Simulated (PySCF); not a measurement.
Two spin states of each member, diradicals and antiaromatic rings. Isolated molecules, 0 K electronic values unless said otherwise. Strings in code marks are SMILES.

A: multiplicity 3 (`[CH2]CC[CH2]`)
B: multiplicity 3 (`[CH2]O[CH2]`)
C: multiplicity 3 (`B1C=CC=C1`)
D: multiplicity 3 (`[CH2][SiH2][CH2]`)
E: multiplicity 3 (`C1=CC=C1`)
F: multiplicity 3 (`[CH2]C([CH2])=O`)

Q: Rank these by highest occupied spin orbital (lowest first), as PBE-D3(BJ)/def2-TZVP // B3LYP-D3(BJ)/def2-TZVP (PySCF) gives it.

A: F (-5.70 eV), D (-5.50 eV), C (-4.97 eV), A (-4.57 eV), E (-4.34 eV), B (-3.62 eV)
